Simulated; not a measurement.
## Hexagonal-diamond Si (model structure): properties by level of theory

| level (code) | equilibrium lattice constant a (Å) | lattice parameter c (Å) |
|---|---|---|
| LDA | 3.802 | 6.289 |
| PBE | 3.851 | 6.366 |
| PBE-D3(BJ) | 3.815 | 6.312 |
| PBE-D4 | 3.815 | 6.311 |
| rVV10 | 3.860 | 6.391 |
| r²SCAN-D4 | 3.821 | 6.325 |

The program's density-functional and Hartree–Fock values are scalar-relativistic unless marked +SOC, with PAW data made under PBE.

Static lattice: no zero-point or thermal effects.

A model structure was made by putting elements into a prototype or built by hand; it is no filed structure, need not be a known phase, and can be a saddle point held by its symmetry.

The program is a code for electronic structure.
